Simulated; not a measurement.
LuIO in space group P4/nmm (No. 129; Lu on 2c, I on 2c, O on 2b), PBE in a plane-wave PAW code, all energies at zero smearing, with the estimated change up to a 700 eV cutoff added, with one set of potentials and settings (totals compare only within such a set). Cell of 6 atoms (2 Lu, 2 I, 2 O): -45636.322 eV.

```csv
element,reference phase,E (eV/atom)
Lu,"P6_3/mmc, 2 atoms in the cell",-14732.4262
I,"Cmce, 4 atoms in the cell",-7512.9095
O,"C2/m, 4 atoms in the cell, spin-polarised",-565.0000
```

Formation energy per atom, worked out: (-45636.322 − 2×(-14732.4262) − 2×(-7512.9095) − 2×(-565.0000))/6 = -2.608 eV/atom (-252 kJ per mol of atoms), at 0 K, without zero-point energy or fitted corrections.

A phase with this formula and space group has been measured at room temperature (as given in COD 2216822: Acta Crystallographica Section E 63, i193 (2007)). The cell was relaxed with PBE under the symmetry of its start; its stability against distortions is not shown here. The volume lies 13 % above the measured one (room temperature; 293 K; as given in COD 2216822: Acta Crystallographica Section E 63, i193 (2007)). A crystal of weakly bound layers computed without a dispersion correction: the cell and the soft elastic constants depend strongly on that. The references are the lowest solids computed at this level, not always the standard phases (solids in place of the gases). Spin–orbit coupling is left out wherever it is not named.

Potentials: the later of the program's two PAW sets.
